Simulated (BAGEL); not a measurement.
**HF/3-21G (density fitting with qzvpp-jkfit) run of CH5BS (BH2(SMe))**

Aim: the vertical electron affinity of CH5BS (BH2(SMe)) at HF/3-21G (density fitting with qzvpp-jkfit), from 2 runs. 

The calculation is run with BAGEL 1.2.2.

2 further runs of the same task are left out: 1 that didn't finish, 1 set aside as unsound or not needed. Runs told in other sessions of the task aren't counted.

### 1 The structure to begin with

CH5BS: 8 atoms, total charge 0, spin state singlet. SMILES: `[H]B([H])SC`. The coordinates come from a GFN2-xTB relaxation.

Bond lengths: B1–S4 1.743 Å, S4–C5 1.831 Å, B1–H2 1.168 Å, B1–H3 1.166 Å, C5–H6 1.084 Å, C5–H7 1.084 Å, C5–H8 1.086 Å. Angles: B1–S4–C5 104.6°, H2–B1–S4 120.5°, H3–B1–S4 116.7°, S4–C5–H6 110.1°, S4–C5–H7 107.5°, S4–C5–H8 108.6°, H2–B1–H3 122.8°, H6–C5–H7 110.4°, H6–C5–H8 110.4°, H7–C5–H8 109.8°.

### 2 A single-point energy at HF/3-21G (density fitting with qzvpp-jkfit)

Input file job.json:

```json
{ "bagel": [

{
  "title": "molecule",
  "basis": "3-21g",
  "df_basis": "qzvpp-jkfit",
  "angstrom": "true",
  "geometry": [
    { "atom": "B", "xyz": [    0.504820,    1.076520,   -1.039970 ] },
    { "atom": "H", "xyz": [    1.392850,    1.121670,   -0.282150 ] },
    { "atom": "H", "xyz": [    0.461190,    1.736030,   -2.001130 ] },
    { "atom": "S", "xyz": [   -0.823740,   -0.020990,   -0.781410 ] },
    { "atom": "C", "xyz": [   -0.431520,   -0.855950,    0.800170 ] },
    { "atom": "H", "xyz": [    0.641880,   -0.891960,    0.946010 ] },
    { "atom": "H", "xyz": [   -0.840650,   -1.858890,    0.749880 ] },
    { "atom": "H", "xyz": [   -0.904820,   -0.306430,    1.608590 ] }
  ]
},
{
  "title": "hf"
},
{
  "title": "print",
  "file": "orbitals.molden",
  "orbitals": "true"
}

]}
```

The run is started by

```
$ BAGEL_NUM_THREADS=1 BAGEL job.json > job.out
```

The program printed:

```text
* using 1 threads per process

  ===============================================================
  ===============================================================

  *** Geometry ***

  { "atom" : "B", "xyz" : [      0.953972,      2.034328,     -1.965258 ] },
  { "atom" : "H", "xyz" : [      2.632105,      2.119649,     -0.533186 ] },
  { "atom" : "H", "xyz" : [      0.871523,      3.280621,     -3.781588 ] },
  { "atom" : "S", "xyz" : [     -1.556643,     -0.039665,     -1.476651 ] },
  { "atom" : "C", "xyz" : [     -0.815455,     -1.617511,      1.512102 ] },
  { "atom" : "H", "xyz" : [      1.212977,     -1.685560,      1.787700 ] },
  { "atom" : "H", "xyz" : [     -1.588598,     -3.512793,      1.417068 ] },
  { "atom" : "H", "xyz" : [     -1.709862,     -0.579069,      3.039795 ] },

  Number of auxiliary basis functions:      368

  Since a DF basis is specified, we compute 2- and 3-index integrals:
    o Being stored without compression. Storage requirement is 0.005 GB

  Number of basis functions:       41
  Number of electrons      :       32

    * METHOD: MOLECULE                             0.07

  *** RHF ***

  === Nuclear Repulsion ===
    94.6300015073

      * DIIS with orbital gradients will be used.

  === RHF iteration (3-21g) ===
      0       -460.62673576          0.01323204           0.01
      1       -460.65880273          0.00309413           0.01
      2       -460.66104721          0.00120701           0.01
      3       -460.66132391          0.00014905           0.01
      4       -460.66133569          0.00004143           0.01
      5       -460.66133661          0.00001766           0.01
      6       -460.66133678          0.00000587           0.01
      7       -460.66133681          0.00000072           0.01
      8       -460.66133681          0.00000021           0.01
      9       -460.66133681          0.00000008           0.01
     10       -460.66133681          0.00000002           0.01
     11       -460.66133681          0.00000001           0.01
    * SCF iteration converged.

    * Permanent dipole moment:
           (   -0.350295,     0.182670,    -0.616240) a.u.

    * METHOD: HF                                   0.20

    * METHOD: PRINT                                0.00

  ===============================================================
```

Wall time 0.44 s (1 thread of Arm Neoverse V2, shared host); peak memory 0.086 GiB.

### 3 The doublet anion

Input file calc.json:

```json
{ "bagel": [

{
  "title": "molecule",
  "basis": "3-21g",
  "df_basis": "qzvpp-jkfit",
  "angstrom": true,
  "geometry": [
    { "atom": "B", "xyz": [       0.504820,       1.076520,      -1.039970 ] },
    { "atom": "H", "xyz": [       1.392850,       1.121670,      -0.282150 ] },
    { "atom": "H", "xyz": [       0.461190,       1.736030,      -2.001130 ] },
    { "atom": "S", "xyz": [      -0.823740,      -0.020990,      -0.781410 ] },
    { "atom": "C", "xyz": [      -0.431520,      -0.855950,       0.800170 ] },
    { "atom": "H", "xyz": [       0.641880,      -0.891960,       0.946010 ] },
    { "atom": "H", "xyz": [      -0.840650,      -1.858890,       0.749880 ] },
    { "atom": "H", "xyz": [      -0.904820,      -0.306430,       1.608590 ] }
  ]
},

{ "title": "uhf", "charge": -1, "nopen": 1 },

{ "title": "print", "file": "orbitals.molden", "orbitals": true }

]}
```

The run is started by

```
$ BAGEL_NUM_THREADS=1 BAGEL calc.json > calc.out
```

The program printed:

```text
* using 1 threads per process

  ===============================================================
  ===============================================================

  *** Geometry ***

  { "atom" : "B", "xyz" : [      0.953972,      2.034328,     -1.965258 ] },
  { "atom" : "H", "xyz" : [      2.632105,      2.119649,     -0.533186 ] },
  { "atom" : "H", "xyz" : [      0.871523,      3.280621,     -3.781588 ] },
  { "atom" : "S", "xyz" : [     -1.556643,     -0.039665,     -1.476651 ] },
  { "atom" : "C", "xyz" : [     -0.815455,     -1.617511,      1.512102 ] },
  { "atom" : "H", "xyz" : [      1.212977,     -1.685560,      1.787700 ] },
  { "atom" : "H", "xyz" : [     -1.588598,     -3.512793,      1.417068 ] },
  { "atom" : "H", "xyz" : [     -1.709862,     -0.579069,      3.039795 ] },

  Number of auxiliary basis functions:      368

  Since a DF basis is specified, we compute 2- and 3-index integrals:
    o Being stored without compression. Storage requirement is 0.005 GB

  Number of basis functions:       41
  Number of electrons      :       32

    * METHOD: MOLECULE                             0.08

  *** Open-shell HF ***

  === Nuclear Repulsion ===
    94.6300015073

      * DIIS with orbital gradients will be used.

  === UHF iteration (3-21g) ===
      0       -460.53138174          0.03268728           0.02
      1       -460.58940820          0.00717430           0.02
      2       -460.59422950          0.00226086           0.02
      3       -460.59486723          0.00069773           0.02
      4       -460.59506265          0.00018212           0.02
      5       -460.59510670          0.00003451           0.02
      6       -460.59511114          0.00001467           0.02
      7       -460.59511237          0.00000706           0.02
      8       -460.59511289          0.00000197           0.02
      9       -460.59511296          0.00000067           0.02
     10       -460.59511298          0.00000026           0.02
     11       -460.59511298          0.00000011           0.02
     12       -460.59511299          0.00000005           0.02
     13       -460.59511299          0.00000003           0.02
     14       -460.59511299          0.00000002           0.02
     15       -460.59511299          0.00000001           0.02
    * SCF iteration converged.

    * S^2 (UHF) is 0.7618

    * Permanent dipole moment:
           (    0.757028,     1.467488,    -1.343922) a.u.

    * METHOD: UHF                                  0.44

    * METHOD: PRINT                                0.00

  ===============================================================
```

It took 0.68 s on 1 thread of Arm Neoverse V2, shared host; peak memory 0.086 GiB.

### 4 Summary of results

At HF/3-21G (density fitting with qzvpp-jkfit):

| quantity | value |
| --- | --- |
| singlet CH5BS: total energy | -460.66134 Eh |
| singlet CH5BS: dipole moment | 1.86 D |
| singlet CH5BS: HOMO energy | -10.51 eV |
| singlet CH5BS: LUMO energy | 2.67 eV |
| singlet CH5BS: HOMO–LUMO gap | 13.18 eV |
| doublet anion: total energy | -460.59511 Eh |
| doublet anion: ⟨S²⟩ | 0.762 |
| vertical electron affinity (to the doublet anion) | -1.802 eV |

In words: The anion lies 1.80 eV (174 kJ/mol) above the neutral: the electron isn't bound at this level, and such a value depends on the basis. Without diffuse functions anions come out too high. Hartree–Fock misses the correlation that binds many anions.
